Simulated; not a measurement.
hcp Sc was calculated with HSE06 (PAW).

Settings: plane-wave cutoff 500 eV, 2×2×3 k mesh (along the axes of the cell as run), Fermi–Dirac smearing 0.1 eV, cell of 64 sites, scalar-relativistic PAW data made under PBE.

Problem. Predict the vacancy formation energy and vacancy formation energy before relaxation.

Solution. 
* **vacancy formation energy**: 1.94 eV
* **vacancy formation energy before relaxation**: 2.22 eV

Note: the k mesh is coarse; hybrids on metals are sensitive to the k mesh and can open a false gap; energies are extrapolated to zero smearing, and mesh and cell size move such values by some hundredths of an eV or more.

Static lattice: no zero-point or thermal effects.
